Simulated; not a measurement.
**AlFH4Si: rigid scan of one bond length, by script**

Aim: a rigid scan of one bond length, for AlFH4Si, run from a script. SMILES: [F][AlH][SiH3].

Program: the Python package of the program. Level of theory: r2SCAN+D3(BJ)/def2-SVP. These are calculated values, not measurements.

## (1) The system

Bond lengths: F1–Al2 1.786 Å, Al2–Si3 2.367 Å, Al2–H4 1.641 Å, Si3–H5 1.449 Å, Si3–H6 1.487 Å, Si3–H7 1.518 Å. Angles: F1–Al2–Si3 120.9°, F1–Al2–H4 120.2°, Si3–Al2–H4 118.9°, Al2–Si3–H5 110.4°, Al2–Si3–H6 109.5°, Al2–Si3–H7 108.2°, H5–Si3–H6 111.3°, H5–Si3–H7 110.0°, H6–Si3–H7 107.4°.

No structure file is read: the coordinates are typed or built in the script.

## (2) Script

alfh4si_scan.py reads:

```python
"""Potential curve of AlFH4Si along one bond."""

import dft as az
import matplotlib.pyplot as plt
import numpy as np

BASIS_SET = "def2-SVP"
FUNCTIONAL = "r2scan"
VDW = "d3bj"


def main() -> None:
    system = (
        az.Crystal.molecule()
        .atom("F", (-1.4528, -2.2799, 0.2659))
        .atom("Al", (-0.1682, -1.1143, 0.6931))
        .atom("Si", (0.1194, 0.8831, -0.5445))
        .atom("H", (0.881, -1.4519, 1.9084))
        .atom("H", (-0.8614, 0.9636, -1.6079))
        .atom("H", (0.0235, 2.0518, 0.3699))
        .atom("H", (1.5197, 0.8795, -1.1306))
    )

    symbols = [site.symbol for site in system.cartesian_sites]
    start = np.array([site.position_ang for site in system.cartesian_sites])
    axis = (start[0] - start[1]) / np.linalg.norm(start[0] - start[1])
    moving = [0]
    lengths, energies = [1.572, 1.644, 1.715, 1.786, 1.858, 1.929, 2.001, 2.108], []
    for length in lengths:
        xyz = start.copy()
        xyz[moving] += (length - np.linalg.norm(start[0] - start[1])) * axis
        point = az.Crystal.molecule()
        for symbol, place in zip(symbols, xyz):
            point = point.atom(symbol, place.tolist())
        model = (
            point.calculation()
            .basis(gaussian=BASIS_SET)
            .functional(FUNCTIONAL, dispersion=VDW)
        )
        r = model.run(threads=1, pin="off").report
        energies.append(r["free_energy_ev"])
        print(f"r = {length:6.3f} A  E = {energies[-1]:.5f} eV  <S^2> = {abs(r['mean_field']['state']['spin_squared']):.3f}")

    # quartic fit about the minimum
    fit = np.polynomial.Polynomial.fit(lengths, np.array(energies) - min(energies), 4).convert()
    roots = [r.real for r in fit.deriv().roots() if abs(r.imag) < 1e-9 and fit.deriv(2)(r.real) > 0]
    r_e = min(roots, key=lambda r: abs(r - lengths[int(np.argmin(energies))]))
    print(f"minimum of the fit at {r_e:.4f} A, force constant {fit.deriv(2)(r_e):.2f} eV/A^2")
    plt.figure(figsize=(4.5, 3))
    plt.plot(lengths, np.array(energies) - min(energies), "o-")
    plt.xlabel("bond length (A)")
    plt.ylabel("E - E(min) (eV)")
    plt.tight_layout()
    plt.savefig("scan.png", dpi=100)


if __name__ == "__main__":
    main()
```

## (3) The input behind the calls

The package turns the script's settings into the engine's input (first run):

```yaml
crystal:
  periodic: [false, false, false]
  atoms:
    - { symbol: F, position_ang: [-1.2986080924514218, -2.1399917893207046, 0.31717727145006436] }
    - { symbol: Al, position_ang: [-0.1682, -1.1143, 0.6931] }
    - { symbol: Si, position_ang: [0.1194, 0.8831, -0.5445] }
    - { symbol: H, position_ang: [0.881, -1.4519, 1.9084] }
    - { symbol: H, position_ang: [-0.8614, 0.9636, -1.6079] }
    - { symbol: H, position_ang: [0.0235, 2.0518, 0.3699] }
    - { symbol: H, position_ang: [1.5197, 0.8795, -1.1306] }
basis:
  gaussian:
    orbitals: def2-SVP
hamiltonian:
  xc: r2scan
  dispersion: d3bj
```

## (4) Launch

Command:

```bash
$ python alfh4si_scan.py
```

Standard output:

```text
DeckWarning: the engine holds no damping parameters fitted to this dispersion correction and functional, so the run takes those fitted to r2scan beside the three-body term, which d3bj leaves out (hamiltonian.dispersion, under Limitations)
r =  1.572 A  E = -17248.35665 eV  <S^2> = 0.000
r =  1.644 A  E = -17248.51499 eV  <S^2> = 0.000
r =  1.715 A  E = -17248.49721 eV  <S^2> = 0.000
r =  1.786 A  E = -17248.36043 eV  <S^2> = 0.000
r =  1.858 A  E = -17248.13970 eV  <S^2> = 0.000
r =  1.929 A  E = -17247.86930 eV  <S^2> = 0.000
r =  2.001 A  E = -17247.56233 eV  <S^2> = 0.000
r =  2.108 A  E = -17247.07633 eV  <S^2> = 0.000
minimum of the fit at 1.6708 A, force constant 29.59 eV/A^2
```

(Warnings from the package without file and line.)

It took 47 s on 1 thread of AMD EPYC, shared host; peak memory 0.24 GiB.

## (5) Inputs of later runs

The engine's inputs for some of the other runs:

Run 5, against run 1:

```diff
@@ -4 +4 @@
-    - { symbol: F, position_ang: [-1.2986080924514218, -2.1399917893207046, 0.31717727145006436] }
+    - { symbol: F, position_ang: [-1.5042675800093777, -2.326599837505006, 0.2487842050599361] }
```

Run 6, against run 1:

```diff
@@ -4 +4 @@
-    - { symbol: F, position_ang: [-1.2986080924514218, -2.1399917893207046, 0.31717727145006436] }
+    - { symbol: F, position_ang: [-1.5553229073401988, -2.372925611704605, 0.23180550676028888] }
```

Run 8, against run 1:

```diff
@@ -4 +4 @@
-    - { symbol: F, position_ang: [-1.2986080924514218, -2.1399917893207046, 0.31717727145006436] }
+    - { symbol: F, position_ang: [-1.6840398593432553, -2.4897187607430316, 0.1890000561175163] }
```

## (6) The runs side by side

The 8 runs, in the order started:

```csv
run,distance (Å),energy from run 2 (eV),SCF cycles,CPU time (s)
1,1.57,0.1583,14,5.3
2,1.64,0.0000,14,5.5
3,1.72,0.0178,14,5.2
4,1.79,0.1546,16,5.6
5,1.86,0.3753,16,5.8
6,1.93,0.6457,17,5.8
7,2.00,0.9527,15,5.2
8,2.11,1.4387,15,5.2
```

## (7) Summary of results

| quantity | value |
| --- | --- |
| bond length at the fit's minimum | 1.6708 Å |
| runs compared | 8 |
| range of energy | 1.439 eV |
| lowest point, distance (Å) | 1.64 |

**Reading.** The lowest point, at 1.64, lies inside the range. The ends stand 0.158 and 1.44 eV above it. The distance scanned is the script's pair 1, 0. What to keep in mind:
- The rest of the molecule is held rigid at a force-field or estimated start geometry, and the basis set is modest; single-reference methods fail as a bond breaks.
- The orbitals are restricted, so S² is zero by construction.
- A dispersion term here runs with damping parameters fitted for another variant or functional.
